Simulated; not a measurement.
Basis-set extrapolation for C₃H₅FOS (`C=C(O)SCF`) (PBE0-D4/def2-TZVP geometry, frozen core). Multiplicity 1, RHF reference.

|  | def2-TZVPP | def2-QZVPP |
| --- | --- | --- |
| HF | -688.441585 | -688.465875 |
| MP2 correlation | -1.154229 | -1.245926 |
| CCSD(T) correlation | -1.240268 | not run |

Energies in hartree. Use E(X) = E(∞) + A·exp(−7.88·√X) for Hartree–Fock and E(X) = E(∞) + B·X^(−2.97) for correlation, with X = 3 and 4, and add CCSD(T) minus MP2 of the smaller set to the MP2 limit.

What is the CCSD(T) energy at the basis-set limit?

HF limit: -688.465875 + (-0.024290) × 0.13774 = -688.46922. MP2 limit: -1.245926 + (-0.091697) × 0.74074 = -1.31385. Higher-order term: -1.240268 − (-1.154229) = -0.08604. Total: -689.86911 hartree, 5.10 eV below CCSD(T)/def2-TZVPP.

Wall-clock times of runs on this molecule (11 atoms): PBE0-D4/def2-TZVPP single point, 2.3 s; CCSD(T)/def2-TZVPP single point, 2.3 min. They ran on 4 threads of Intel Xeon Platinum 8488C. The hosts were shared, and the program was a development build.
